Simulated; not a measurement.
in.yaml

```yaml
crystal:
  periodic: [false, false, false]
  atoms:
    - {symbol: S, position_ang: [0.000000, 0.000000, 0.000000]}
    - {symbol: Na, position_ang: [0.000000, 0.000000, 2.321000]}
basis:
  gaussian: {orbitals: "6-31++G**"}
total_charge: 1
magnetization: {spin_polarized: false, initial_magnetization: 2}
hamiltonian: {xc: {name: PBE}}
correlation: {method: ccsdt, electrons: outside_noble_gas}
```

```sh
$ dft run in.yaml --threads 1 --pin off --events-out ev --progress --plain --max-ram 2393MiB
```

The program prints:

```
674 factors; integrals over basis functions are off by at most 1.4e-7 eV
mean field evaluation 1: about -15232.6136 eV, gradient 2.2e1 eV
mean field evaluation 2: about -15232.6123 eV, gradient 2.2e1 eV
mean field evaluation 4: about -15234.1004 eV, gradient 4.7e0 eV
mean field evaluation 8: about -15234.6920 eV, gradient 1.6e-1 eV
mean field evaluation 16: about -15234.6919 eV, gradient 2.4e-6 eV
mean field evaluation 32: about -15234.2139 eV, gradient 1.6e-6 eV
mean field evaluation 64: about -15234.3180 eV, gradient 1.1e0 eV
mean field -15234.69189238 eV, -559.8646005999 hartree, gradient 8.4e-7 eV, S^2 2.000000; 8 other end points of the search recorded, 0 dependent functions left out
mean field evaluation 96: about -15214.6842 eV, gradient 2.4e0 eV
10 core orbitals not correlated: weight in the atoms' cores, before any rotation towards them, 0.999 or more for the frozen orbitals, at most 0.001 for the correlated occupied ones
reference -15214.42812391 eV, -559.1199208440 hartree; 4, 2 occupied and 32, 34 virtual orbitals, 674 factors
second order -2.30754842 eV of doubles, -0.11856615 eV of singles
cycle   1  -2.78652786 eV  change   -3.6e-1 eV  update   3.9e-2
cycle   2  -2.92620822 eV  change   -1.4e-1 eV  update   1.4e-2
cycle   3  -2.93382469 eV  change   -7.6e-3 eV  update   4.0e-3
cycle   4  -2.93664620 eV  change   -2.8e-3 eV  update   1.9e-3
cycle   5  -2.93659973 eV  change    4.6e-5 eV  update   8.6e-4
cycle   6  -2.93629988 eV  change    3.0e-4 eV  update   4.9e-4
cycle   7  -2.93650945 eV  change   -2.1e-4 eV  update   2.0e-4
cycle   8  -2.93660429 eV  change   -9.5e-5 eV  update   8.9e-5
cycle   9  -2.93656828 eV  change    3.6e-5 eV  update   4.4e-5
cycle  10  -2.93654818 eV  change    2.0e-5 eV  update   2.0e-5
cycle  11  -2.93655154 eV  change   -3.4e-6 eV  update   1.1e-5
cycle  12  -2.93655952 eV  change   -8.0e-6 eV  update   6.1e-6
cycle  13  -2.93655937 eV  change    1.5e-7 eV  update   2.5e-6
cycle  14  -2.93655915 eV  change    2.3e-7 eV  update   1.0e-6
cycle  15  -2.93655861 eV  change    5.4e-7 eV  update   4.1e-7
Total energy: -15217.36468252 eV, -559.2278373824 hartree
```

Ran on 1 thread of Arm Neoverse V1, shared host: 9.5 s wall, 0.12 GiB peak host memory.
